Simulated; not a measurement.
Total energies of `NC(N)O`.

Z-matrix (Å, degrees):
```
C
N 1 1.431
O 1 1.420 2 104.5
N 1 1.430 2 107.4 3 -123.6
H 1 1.105 2 114.6 3 118.0
H 2 1.010 1 110.9 3 -56.1
H 2 1.010 1 110.3 3 -178.3
H 3 0.960 1 108.0 2 163.6
H 4 1.011 1 111.8 2 -177.4
H 4 1.014 1 109.2 2 61.4
```

Total charge 0; spin multiplicity 1. All single points use the PBE0-D4/def2-TZVP geometry. It is one conformer, not always the lowest. Basis def2-TZVPP.

RPA on PBE orbitals: Hartree–Fock energy of these orbitals -225.17342 Eh, correlation -1.33055 Eh (frozen core).

| functional | energy without D4 (Eh) | D4 term (kJ/mol) |
| --- | --- | --- |
| LDA (SPW92) | -224.72958 | – |
| revPBE | -226.46943 | -52.1 |
| BLYP | -226.46874 | -31.2 |
| r2SCAN | -226.41759 | -3.3 |
| B97M-V | -226.49637 | – |
| PBE0 | -226.28749 | -11.0 |
| B3LYP | -226.54573 | -21.5 |
| r2SCANh | -226.40537 | -3.4 |
| r2SCAN0 | -226.38795 | -3.7 |
| HSE06 (plane-wave form) | -226.27611 | -10.1 |
| CAM-B3LYP | -226.44917 | -10.8 |
| LC-ωPBE | -226.41229 | – |
| ωB97M-V | -226.45394 | – |
| B2PLYP | -226.36823 | – |

(1) Give the same for PBE, BHLYP, ωB97X-V, PBE-QIDH. (Best estimate.)

B3LYP takes the VWN-RPA correlation (the form of Gaussian; ORCA's B3LYP/G). HSE06 is the plane-wave form, built on full-range PBE exchange. The double hybrids freeze the cores in their second-order part.

Results:

(1) The calculation gave: 
| functional | energy without D4 (Eh) | D4 term (kJ/mol) |
| --- | --- | --- |
| PBE | -226.27631 | -13.5 |
| BHLYP | -226.41095 | -13.9 |
| ωB97X-V | -226.46891 | – |
| PBE-QIDH | -226.25734 | – |

LC-ωPBE has ω = 0.4 bohr⁻¹.

Wall-clock times of runs on this molecule (10 atoms): LC-wPBE/def2-TZVPP single point, 1.8 s; PBE0-D4/def2-TZVPP single point, 2.1 s; wB97X-V/def2-TZVPP single point, 4.7 s; wB97M-V/def2-TZVPP single point, 6.5 s; PBE0-D4/def2-TZVP relaxation, 18 s; PBE0-D4/def2-TZVP vibrational analysis, 78 s. They ran on 2 threads of AMD EPYC 9B14. The hosts were shared with other jobs. The program was a development build.
